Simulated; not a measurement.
**How the smallest direct gap on the k points sampled of SnSe (Pnma, No. 62) moves with the method**

No measured value is used here.

```csv
level (code),value (eV)
LDA,0.64
PBE,…
PBE+SOC,0.65
PBEsol,0.63
r²SCAN,…
HSE06,1.10
PBE0,…
G0W0@HSE06,1.83
G0W0@PBEsol,1.21
```

Some entries are withheld; supply them.


- PBE, value (eV): 0.68
- r²SCAN, value (eV): 0.97
- PBE0, value (eV): 1.64

At these levels the smallest gap is indirect and lower: LDA 0.49, PBE 0.56, PBE+SOC 0.53, PBEsol 0.50, r²SCAN 0.85, HSE06 0.99, PBE0 1.55, G0W0@HSE06 1.62, G0W0@PBEsol 0.92 eV. Computed values are for a static lattice. Spin–orbit coupling is included only where a level's name says +SOC; with heavier elements it mostly lowers gaps and can invert bands.  G0W0@HSE06, G0W0@PBEsol: filled d or f shells below the valence bands can shift G0W0 gaps through exchange with them, which wasn't tested here. G0W0@HSE06: GW on a hybrid start was not checked against another program. G0W0@HSE06: the correction to the complete basis was taken at k points off the band edges. Values are at the measured cell. Cutoffs differ between the levels, and so do the k meshes: 4×8×8 for the semilocal functionals, 2×6×6 for HSE06, PBE0 and G0W0@PBEsol, and only 2×4×4 for G0W0@HSE06. A coarse mesh can miss the band edges and make a gap look too large, so part of the difference between levels, above all for G0W0@HSE06, may come from the mesh. The program's density-functional and Hartree–Fock values are scalar-relativistic unless marked +SOC, with PAW data made under PBE.
